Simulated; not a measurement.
# F2Si: the cost of one run

The runs use an electronic-structure code, Gaussian basis; PBE0-D4/def2-TZVP structures, single points in def2-TZVPP, no counterpoise correction.

Levels: SPW92, PBE-D4, BLYP-D4, r2SCAN-D4, B97M-V, PBE0-D4, B3LYP-D4, r2SCAN0-D4, BHLYP-D4, CAM-B3LYP-D4, wB97X-V, wB97M-V, B2PLYP, PBE-QIDH, RPA on PBE, Hartree-Fock, MP2, CCSD, CCSD(T).

Correlated methods freeze the cores. B3LYP uses VWN-RPA correlation. B2PLYP carries no dispersion term here.

## 1. Starting geometry

The complex: 5 atoms, charge 0, spin multiplicity 1.

Atoms are counted from 1 here; the program's logs count them from 0.

Bond lengths: Si1–F4 1.602 Å, Si1–F5 1.602 Å, H2–H3 0.747 Å. Angles: F4–Si1–F5 100.5°.

Geometry (Å):

```mol
F2H2Si
  3D, bonds by distance, orders not assigned

  5  3  0  0  0  0  0  0  0  0999 V2000
   -0.8453   -0.2842    1.1402 Si  0  0
    1.1593   -0.1596   -1.3838 H   0  0
    1.2779   -0.8900   -1.2810 H   0  0
   -1.7330    0.4141    0.0039 F   0  0
    0.1410    0.9197    1.5208 F   0  0
  1  4  8  0
  1  5  8  0
  2  3  8  0
M  END
```

Its parts: SiF2 holds atoms 1, 4, 5; H2 holds atoms 2, 3. Each part counts its atoms afresh in its own runs.

## 2. Relaxing SiF2 alone

Input file relax-a/in.yaml:

```yaml
crystal:
  periodic: [false, false, false]
  atoms:
    - {symbol: Si, position_ang: [-0.845258, -0.284205, 1.140221]}
    - {symbol: F, position_ang: [-1.732988, 0.414067, 0.003860]}
    - {symbol: F, position_ang: [0.141006, 0.919689, 1.520839]}
basis:
  gaussian: {orbitals: def2-TZVP}
hamiltonian: {xc: pbe0, dispersion: d4}
relax: {f_tol: 0.005, max_steps: 200}
```

The run is started by

```sh
dft run in.yaml --threads 2 --pin off --events-out ev --progress --plain --max-ram 4352MiB
```

**Question.** How long does this run take on 2 threads of Intel Xeon 6975P-C, shared host?

About 1.9 s.
